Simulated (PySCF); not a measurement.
# One shape, several levels: BPH6 (SMILES [BH3-][PH3+])

Aim: a comparison of 6 runs (HF/3-21G, B3LYP/def2-SVPD, BHLYP/def2-SVPD, M06-L/def2-SVPD, wB97M-V/def2-SVPD, SCS-MP2/def2-SVPD) of BPH6. Input form: a Python script.

The calculation is run with PySCF 2.14.0.

1 further run of the same task is left out (set aside as unsound or not needed).

## (1) The molecule

BPH6 has 8 atoms, charge 0, and is taken as a singlet. As SMILES, `[BH3-][PH3+]`. The B1–H5 distance was set to 1.572 Å, away from the relaxed value.

Bond lengths: B1–P2 1.910 Å, B1–H3 1.209 Å, B1–H4 1.209 Å, P2–H6 1.408 Å, P2–H7 1.409 Å, P2–H8 1.408 Å. Angles: B1–P2–H6 118.0°, B1–P2–H7 118.1°, B1–P2–H8 118.0°, P2–B1–H3 103.8°, P2–B1–H4 103.8°, H6–P2–H7 99.7°, H6–P2–H8 99.7°, H7–P2–H8 99.7°, H3–B1–H4 114.5°.

## (2) A single-point energy at HF/3-21G (run 1)

calc.py reads:

```python
from pyscf import gto, scf

molecule = gto.M(
    atom='''
B     -1.334670    -0.152868    -1.502771
P      0.536159    -0.925388     1.486209
H     -3.483856     0.066152    -0.758408
H     -0.978835    -1.962091    -2.852035
H     -0.104880     2.370095    -2.475352
H      0.507624     0.845853     3.472500
H      3.161366    -1.300876     1.258308
H     -0.115230    -3.124273     2.837174
''',
    basis='3-21g',
    verbose=3,
    max_memory=1860,
    unit='bohr',
)

mf = scf.RHF(molecule)
mf.conv_tol = 1e-10
mf.kernel()
if not mf.converged:
    mf = mf.newton().run(mf.mo_coeff, mf.mo_occ)

etot = mf.e_tot
print('E = %.10f Eh' % etot)
```

Run with:

```sh
$ OMP_NUM_THREADS=1 python calc.py
```

Output:

```text
converged SCF energy = -366.914721663329
E = -366.9147216633 Eh
```

Wall time 0.69 s (1 thread of Arm Neoverse V1, shared host); peak memory 0.1 GiB.

## (3) The energy at B3LYP/def2-SVPD (run 2)

run.py reads:

```python
from pyscf import gto, dft

mol = gto.M(
    atom='''
B   -0.706277  -0.080894  -0.795232
P    0.283723  -0.489694   0.786468
H   -1.843577   0.035006  -0.401332
H   -0.517977  -1.038294  -1.509232
H   -0.055500   1.254200  -1.309900
H    0.268623   0.447606   1.837568
H    1.672923  -0.688394   0.665868
H   -0.060977  -1.653294   1.501368
''',
    spin=0,
    basis='def2-svpd',
    max_memory=1860,
    charge=0,
    verbose=3,
)

calc0 = dft.RKS(mol, xc='b3lyp')
calc0.conv_tol = 1e-10
calc0.grids.level = 5
calc0.kernel()
if not calc0.converged:
    calc0 = calc0.newton().run(calc0.mo_coeff, calc0.mo_occ)

etot = calc0.e_tot
print('Final energy', etot)
```

Run with:

```sh
$ OMP_NUM_THREADS=1 python run.py
```

Output:

```text
converged SCF energy = -369.658339721545
Final energy -369.65833972154513
```

It took 14 s on 1 thread of Arm Neoverse V1, shared host; peak memory 0.45 GiB.

## (4) The energy at BHLYP/def2-SVPD (run 3)

calc.py reads:

```python
from pyscf import gto, dft

mol = gto.M(
    atom=[
    ('B', (-0.706277, -0.080894, -0.795232)),
    ('P', (0.283723, -0.489694, 0.786468)),
    ('H', (-1.843577, 0.035006, -0.401332)),
    ('H', (-0.517977, -1.038294, -1.509232)),
    ('H', (-0.055500, 1.254200, -1.309900)),
    ('H', (0.268623, 0.447606, 1.837568)),
    ('H', (1.672923, -0.688394, 0.665868)),
    ('H', (-0.060977, -1.653294, 1.501368)),
],
    charge=0,
    basis='def2-svpd',
    max_memory=1860,
    verbose=3,
)

ks = dft.RKS(mol)
ks.xc = 'bhandhlyp'
ks.conv_tol = 1e-10
ks.grids.level = 5
ks.kernel()
if not ks.converged:
    ks = ks.newton().run(ks.mo_coeff, ks.mo_occ)

energy = ks.e_tot
print('E(%s) = %.9f' % ('BHLYP', energy))
```

Run with:

```sh
$ OMP_NUM_THREADS=1 python calc.py
```

Output:

```text
converged SCF energy = -369.603344633301
E(BHLYP) = -369.603344633
```

Run time: 14 s. Hardware: 1 thread of Arm Neoverse V1, shared host; peak memory 0.45 GiB.

Runs 4 to 5 aren't shown in full; the table further down has their settings and results.

## (5) A single-point energy at SCS-MP2/def2-SVPD (run 6)

input.py reads:

```python
from pyscf import gto, mp

mol = gto.Mole()
mol.atom = '''
B     -1.334670    -0.152868    -1.502771
P      0.536159    -0.925388     1.486209
H     -3.483856     0.066152    -0.758408
H     -0.978835    -1.962091    -2.852035
H     -0.104880     2.370095    -2.475352
H      0.507624     0.845853     3.472500
H      3.161366    -1.300876     1.258308
H     -0.115230    -3.124273     2.837174
'''
mol.basis = 'def2-svpd'
mol.verbose = 3
mol.spin = 0
mol.max_memory = 1860
mol.unit = 'bohr'
mol.build()

mf = mol.RHF()
mf.conv_tol = 1e-10
mf.kernel()
if not mf.converged:
    mf = mf.newton().run(mf.mo_coeff, mf.mo_occ)

pt = mp.MP2(mf, frozen=6).run()
etot = mf.e_tot + 1.2 * pt.e_corr_os + pt.e_corr_ss / 3
print('Final energy', etot)
```

Run with:

```sh
$ OMP_NUM_THREADS=1 python input.py
```

Output:

```text
converged SCF energy = -368.725806985175
E(RMP2) = -368.984624816269  E_corr = -0.258817831093679
E(SCS-RMP2) = -368.998148457631  E_corr = -0.272341472456167
Final energy -368.99814845763103
```

Wall time 2.1 s (1 thread of Arm Neoverse V1, shared host); peak memory 0.2 GiB.

## (6) The series

```
run              level  integration grid  nlc grid  energy (Eh)  dipole moment (D) of the reference  HOMO energy (eV)  LUMO energy (eV)  wall time
  1           HF/3-21G                 –         –  -366.914722                                4.93            -10.32              4.24     0.69 s
  2    B3LYP/def2-SVPD                 5         –  -369.658340                                4.31             -7.54             -0.25       14 s
  3    BHLYP/def2-SVPD                 5         –  -369.603345                                4.49             -8.80              0.60       14 s
  4    M06-L/def2-SVPD                 5         –  -369.631544                                4.16             -6.77             -0.29       31 s
  5  wB97M-V/def2-SVPD                 5         1  -369.559032                                4.39             -9.89              1.25       77 s
  6  SCS-MP2/def2-SVPD                 –         –  -368.998148                                4.77            -10.48              2.20      2.1 s
```

## (7) Summary of results

| quantity | value |
| --- | --- |
| run 6: total energy | -368.99815 Eh |
| run 6: dipole moment (Hartree–Fock density) | 4.77 D |
| run 6: HOMO energy (Hartree–Fock orbitals) | -10.48 eV |
| run 6: LUMO energy (Hartree–Fock orbitals) | 2.20 eV |
| run 6: HOMO–LUMO gap (Hartree–Fock orbitals) | 12.68 eV |
| run 6: correlation energy (6 core orbitals frozen) | -272.3 mEh |

What this shows: Over runs 1, 2, 3, 4, 5 the dipole moment (its size) runs from 4.16 D (M06-L/def2-SVPD) to 4.93 D (HF/3-21G). The two ends differ in method and basis. Over runs 1, 2, 3, 4, 5 the HOMO–LUMO gap runs from 6.48 eV (M06-L/def2-SVPD) to 14.56 eV (HF/3-21G). Totals of different functionals can't be ranked against each other. All runs together took 2.3 min, the longest 77 s.
